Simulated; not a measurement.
A made-up structure of CF3 (charge +1), singlet:

F1  (0.782, -0.128, 1.126)
C2  (0.000, 0.000, 0.000)
F3  (-0.683, -1.090, -0.492)
F4  (-0.100, 1.219, -0.634)
(Å)

It is relaxed with PBE-D4/def2-SVP and then PBE0-D4/def2-TZVP. Atoms count as bonded within 1.22 times the sum of their covalent radii (H–H: 0.88 Å). The end point is not checked to be a true minimum.

Q: Does its bonding change? (A judgement: the text doesn't fix the answer.)

A: By the calculation: No: no bond forms or breaks.

Where it ends: The first stage lowers the energy by 1.41 eV in 5 steps. It ends as CF₃ ([F][C]([F])[F]), total charge +1:
```
4
angstrom
F 0.6986 -0.1146 1.0054
C 0.0000 -0.0000 -0.0000
F -0.6096 -0.9734 -0.4394
F -0.0890 1.0880 -0.5660
```

Labels in which every atom is bracketed show which atoms are joined, not bond orders.

For scale, one of the runs: PBE0-D4/def2-TZVP relaxation, 124 basis functions, launched by `dft run in.yaml --threads 2 --pin off --events-out ev --progress --plain --max-ram 4352MiB`. Hardware: 2 CPU threads of an Arm Neoverse V1, shared host. Wall time about 7 s.
